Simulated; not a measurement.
Ti$_{4}$O$_{7}$ in space group P-1 (No. 2; Pearson symbol aP22), DFT-PBE with PAW potentials, all energies at zero smearing, with the estimated change up to a 700 eV cutoff added, with one set of potentials and settings (totals compare only within such a set). Cell of 22 atoms (8 Ti, 14 O): -27972.434 eV.

| element | reference phase | E (eV/atom) |
|---|---|---|
| Ti | P6/mmm, 3 atoms in the cell | -2499.6763 |
| O | C2/m, 4 atoms in the cell, spin-polarised | -565.0042 |

Formation energy per atom, worked out: (-27972.434 − 8×(-2499.6763) − 14×(-565.0042))/22 = -2.953 eV/atom (-285 kJ per mol of atoms), at 0 K, without zero-point energy or fitted corrections.

Measured, for comparison: ΔH_f (eV/atom) -3.21 [room temperature; 298 K; as given in McBride, Gordon, Reno, NASA TM-4513 (1993)] against -2.95. The calculation is for a static lattice.

The first step of the workflow began from a Materials Project structure, measured or hypothetical; the Crystallography Open Database files this formula in space group No. 2, but the cells were not matched. Its standing as an ambient phase is unchecked. The cell was relaxed with PBE under the symmetry of its start; whether a distortion lowers the energy is not shown. Spin order of the final state: ferromagnetic, the only order run, not a proven ground state. No Hubbard U is applied. The references are the lowest solids computed at this level, not always the standard phases (solids in place of the gases).

Potentials: the earlier of the program's two PAW sets.
